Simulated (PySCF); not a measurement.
Compound: C2H4NP.
SMILES with atom numbers: `[N:1]#[C:2][CH2:3][PH2:4]` (hydrogens: H5, H6 on C3; H7, H8 on P4)

Computed with PySCF at PBE0/def2-SVPD, non-relativistic, on one gas-phase PBE0-D3(BJ)/def2-SVP geometry that isn't relaxed in the solvent. The solvent is an IEF-PCM continuum (van der Waals radii × 1.2), and excitations are vertical TDDFT with non-equilibrium linear response and a frozen core. The model holds no explicit solvent molecules, cavitation or dispersion.

Gas-phase singlets (H = HOMO, L = LUMO):

| state | E (eV) | λ (nm) | f | leading configuration |
| --- | --- | --- | --- | --- |
| S1 | 6.470 | 192 | 0.053 | H→L 96% |
| S2 | 6.932 | 179 | 0.031 | H→L+2 87% |
| S3 | 6.993 | 177 | 0.177 | H→L+1 94% |
| S4 | 7.518 | 165 | 0.018 | H-1→L 38% |
| S5 | 7.717 | 161 | 0.017 | H→L+3 64% |

Q: What are the lowest 5 singlets in chloroform (ε = 4.711)?

A: 
| state | E (eV) | λ (nm) | f | leading configuration | change by rank (eV) |
| --- | --- | --- | --- | --- | --- |
| S1 | 6.463 | 192 | 0.110 | H→L 96% | -0.007 |
| S2 | 6.874 | 180 | 0.042 | H→L+1 92% | -0.058 |
| S3 | 6.905 | 180 | 0.224 | H→L+2 96% | -0.088 |
| S4 | 7.618 | 163 | 0.035 | H-2→L 38% | +0.100 |
| S5 | 7.763 | 160 | 0.029 | H→L+3 61% | +0.046 |

Q: How do the frontier levels move from gas to chloroform?

A: 
```csv
orbital,gas (eV),solvent (eV),change (eV)
LUMO+2,0.19,0.39,+0.20
LUMO+1,0.18,0.38,+0.20
LUMO,-0.36,-0.10,+0.26
HOMO,-8.03,-7.80,+0.23
HOMO-1,-9.56,-9.53,+0.03
HOMO-2,-9.57,-9.61,-0.04
HOMO-3,-10.41,-10.61,-0.20
```

The HOMO–LUMO gap goes from 7.67 to 7.70 eV. Rows go by rank; for HOMO-3, HOMO-2, HOMO-1, LUMO+1 and LUMO+2 the atom shares or the degeneracy differ between the runs, so the row needn't follow one orbital.

The run took 5.1 s wall on one thread of an Intel Xeon Platinum 8488C, on a shared host, and the process peaked at 0.52 GiB of memory. This is the whole response run at PBE0/def2-SVPD in chloroform, SCF included.

Shape of the structure used: `[N:1]#[C:2][CH2:3][PH2:4]`: H–P4–C3–C2 -47°, H–P4–C3–C2 47°.
